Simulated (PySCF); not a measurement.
# singlet AlH3: levels of theory compared

Wanted: a comparison of 6 runs (B3LYP/SBKJC, SVWN5/SBKJC, MP2/SBKJC, CCSDT/SBKJC, NEVPT2(6,7)/SBKJC, QCISD(T)/SBKJC) of singlet AlH3. Input form: a Python script.

The results are computed with PySCF 2.14.0.

8 further runs of the same task are left out: 8 set aside as unsound or not needed.

## Step 1: Starting point

AlH3 has 4 atoms, charge 0, and is taken as a singlet. SMILES of the parent species: `[AlH3-]`. Geometry: a GFN2-xTB relaxation, a rough one for these elements and not checked as a minimum. That shape belongs to the parent species and isn't relaxed for this state.

Bond lengths: Al1–H2 1.684 Å, Al1–H3 1.685 Å, Al1–H4 1.685 Å. Angles: H2–Al1–H3 101.1°, H2–Al1–H4 101.1°, H3–Al1–H4 101.1°.

## Step 2: The energy at B3LYP/SBKJC (core potential) (run 1)

The input, start.xyz:

```xyz
4

Al    -0.161060     0.455350    -0.307260
H      0.471920     0.754070     1.224440
H     -1.350110    -0.683860     0.050500
H      1.039250    -0.525560    -0.967690
```

The input, run.py:

```python
from pyscf import gto, dft

mol = gto.M(
    atom='start.xyz',
    verbose=3,
    basis='sbkjc',
    spin=0,
    ecp={'Al': 'sbkjc'},
    max_memory=1860,
)

myscf = dft.RKS(mol, xc='b3lyp')
myscf.grids.level = 5
myscf.conv_tol = 1e-10
myscf.kernel()
if not myscf.converged:
    myscf = myscf.newton().run(myscf.mo_coeff, myscf.mo_occ)

etot = myscf.e_tot
print('E(%s) = %.9f' % ('B3LYP', etot))
```

Started as:

```
$ OMP_NUM_THREADS=1 python run.py
```

Output:

```text
converged SCF energy = -3.6974550686029
E(B3LYP) = -3.697455069
```

It took 1.4 s on 1 thread of Arm Neoverse V1, shared host; peak memory 0.16 GiB.

## Step 3: The energy at SVWN5/SBKJC (core potential) (run 2)

The input, calc.py:

```python
from pyscf import gto, dft

mol = gto.Mole()
mol.atom = 'Al -0.161060 0.455350 -0.307260; H 0.471920 0.754070 1.224440; H -1.350110 -0.683860 0.050500; H 1.039250 -0.525560 -0.967690'
mol.max_memory = 1860
mol.basis = 'sbkjc'
mol.ecp = {'Al': 'sbkjc'}
mol.verbose = 3
mol.build()

mf = dft.RKS(mol, xc='svwn')
mf.conv_tol = 1e-10
mf.grids.level = 5
mf.kernel()
if not mf.converged:
    mf = mf.newton().run(mf.mo_coeff, mf.mo_occ)

energy = mf.e_tot
print('E(%s) = %.9f' % ('SVWN5', energy))
```

Started as:

```
$ OMP_NUM_THREADS=1 python calc.py
```

Output:

```text
converged SCF energy = -3.63169330899136
E(SVWN5) = -3.631693309
```

Run time: 1.2 s. Hardware: 1 thread of Arm Neoverse V1, shared host; peak memory 0.13 GiB.

Run 3 isn't shown in full; the table further down has it.

## Step 4: A single-point energy at CCSDT/SBKJC (core potential) (run 4)

The input, geometry.xyz:

```xyz
4
AlH3
Al    -0.161060     0.455350    -0.307260
H      0.471920     0.754070     1.224440
H     -1.350110    -0.683860     0.050500
H      1.039250    -0.525560    -0.967690
```

The input, run.py:

```python
from pyscf import gto, cc

molecule = gto.M(
    atom='geometry.xyz',
    max_memory=1860,
    verbose=3,
    charge=0,
    basis='sbkjc',
    ecp={'Al': 'sbkjc'},
)

calc0 = molecule.RHF()
calc0.conv_tol = 1e-10
calc0.kernel()
if not calc0.converged:
    calc0 = calc0.newton().run(calc0.mo_coeff, calc0.mo_occ)

mycc = cc.CCSDT(calc0)
mycc.kernel()
etot = mycc.e_tot
print(f'total energy: {etot:.8f} hartree')
```

Started as:

```
$ OMP_NUM_THREADS=1 python run.py
```

Output:

```text
converged SCF energy = -3.53768032659951
_make_eris_incore_RCCSDT

WARN: A large `blksize` is being used, which may cause large memory consumption
      for storing contraction intermediates. If memory is sufficient, consider using
      `pyscf.cc.rccsdt_highm.RCCSDT` instead.

WARN: A large `blksize_oovv` is being used, which may cause large memory consumption
      for storing contraction intermediates. If memory is sufficient, consider using
      `pyscf.cc.rccsdt_highm.RCCSDT` instead.

WARN: A large `blksize_oooo` is being used, which may cause large memory consumption
      for storing contraction intermediates. If memory is sufficient, consider using
      `pyscf.cc.rccsdt_highm.RCCSDT` instead.

RCCSDT converged
E(RCCSDT) = -3.605457099583487   E_corr = -0.06777677298397224
E_corr(same-spin) = -0.0019183718891459
E_corr(oppo-spin) = -0.0658584010948263
total energy: -3.60545710 hartree
```

Wall time 0.92 s (1 thread of Arm Neoverse V1, shared host); peak memory 0.12 GiB.

Run 5 isn't shown in full; the table further down has it.

## Step 5: The energy at QCISD(T)/SBKJC (core potential) (run 6)

The input, input.py:

```python
from pyscf import gto, scf, cc

mol = gto.M(
    atom='Al -0.161060 0.455350 -0.307260; H 0.471920 0.754070 1.224440; H -1.350110 -0.683860 0.050500; H 1.039250 -0.525560 -0.967690',
    ecp={'Al': 'sbkjc'},
    spin=0,
    verbose=3,
    basis='sbkjc',
    max_memory=1860,
)

calc0 = scf.RHF(mol)
calc0.conv_tol = 1e-10
calc0.kernel()
if not calc0.converged:
    calc0 = calc0.newton().run(calc0.mo_coeff, calc0.mo_occ)

mycc = cc.QCISD(calc0)
mycc.kernel()
e_t = mycc.qcisd_t()
etot = mycc.e_tot + e_t
print(f'total energy: {etot:.8f} hartree')
```

Started as:

```
$ OMP_NUM_THREADS=1 python input.py
```

Output:

```text
converged SCF energy = -3.53768032659951
E(QCISD) = -3.604437410281728  E_corr = -0.06675708368221314
QCISD(T) correction = -0.000720123525105647
total energy: -3.60515753 hartree
```

Run time: 0.72 s. Hardware: 1 thread of Arm Neoverse V1, shared host; peak memory 0.12 GiB.

## Step 6: Overview of the runs

| run | level | integration grid | frozen core orbitals | energy (Eh) | dipole moment (D) of the reference | HOMO energy (eV) | LUMO energy (eV) | wall time |
| --- | --- | --- | --- | --- | --- | --- | --- | --- |
| 1 | B3LYP/SBKJC (core potential) | 5 | – | -3.697455 | 3.17 | -7.69 | -3.64 | 1.4 s |
| 2 | SVWN5/SBKJC (core potential) | 5 | – | -3.631693 | 2.82 | -6.70 | -4.26 | 1.2 s |
| 3 | MP2/SBKJC (core potential) | – | 0 | -3.582561 | 3.81 | -10.55 | -0.79 | 0.72 s |
| 4 | CCSDT/SBKJC (core potential) | – | 0 | -3.605457 | 3.81 | -10.55 | -0.79 | 0.92 s |
| 5 | NEVPT2(6,7)/SBKJC (core potential) | – | – | -3.602930 | 3.81 | -10.55 | -0.79 | 1.3 s |
| 6 | QCISD(T)/SBKJC (core potential) | – | 0 | -3.605158 | 3.81 | -10.55 | -0.79 | 0.72 s |

## Step 7: Results

```
                                    quantity        value
                         run 6: total energy  -3.60516 Eh
 run 6: dipole moment (Hartree–Fock density)       3.81 D
  run 6: HOMO energy (Hartree–Fock orbitals)    -10.55 eV
  run 6: LUMO energy (Hartree–Fock orbitals)     -0.79 eV
run 6: HOMO–LUMO gap (Hartree–Fock orbitals)      9.75 eV
                   run 6: correlation energy    -67.5 mEh
                       run 6: (T) correction    -0.72 mEh
                        run 6: T1 diagnostic        0.018
```

In words: Totals of different functionals can't be ranked against each other. All runs together took 6.3 s, the longest 1.4 s.
